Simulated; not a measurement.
Chalcopyrite CdSnP2 was calculated with r²SCAN+rVV10 (PAW).

Run with plane-wave cutoff 560 eV, 8×8×8 k mesh, Fermi–Dirac smearing 0.01 eV, scalar-relativistic PAW data made under PBE.

Shape and atoms are relaxed at each volume.

Pressure at four volumes; x = ln(V/25.225 Å³). One pressure is withheld.

| V (Å³/atom) | x | P (GPa) |
|---|---|---|
| 24.216 | -0.0408 | ? |
| 24.721 | -0.0202 | 1.41 |
| 25.225 | 0.0000 | -0.02 |
| 26.234 | 0.0392 | -2.43 |

Q: Pass a parabola P(x) through the three rows shown, estimate the bulk modulus and its pressure derivative near zero pressure, and predict the withheld pressure.

A: Slopes between the rows: (-0.02 − (1.41))/(0.0000 − (-0.0202)) = -70.79 and (-2.43 − (-0.02))/(0.0392 − (0.0000)) = -61.48 GPa. Their difference over the span 0.0594 is c = 9.31/0.0594 = 156.7 GPa, so P(x) = 1.41 + (-70.79)(x − (-0.0202)) + 156.7 (x − (-0.0202))(x − (0.0000)). At the middle row B = −dP/dx = −[-70.79 + 156.7 × 0.0202] = 67.6 GPa, and B′ = dB/dP = 2c/B = 4.6. At x = -0.0408 the parabola gives 3.00 GPa; the run gives 3.00 GPa. The Birch–Murnaghan fit to the energies at all volumes has B0 = 67.5 GPa and B′ = 4.6.

Note: the relaxation could not lower the start's symmetry, so the cell can be a saddle point above a distorted one; the bulk modulus comes from volumes at which shape and atoms were relaxed.

Spin–orbit coupling is not included.
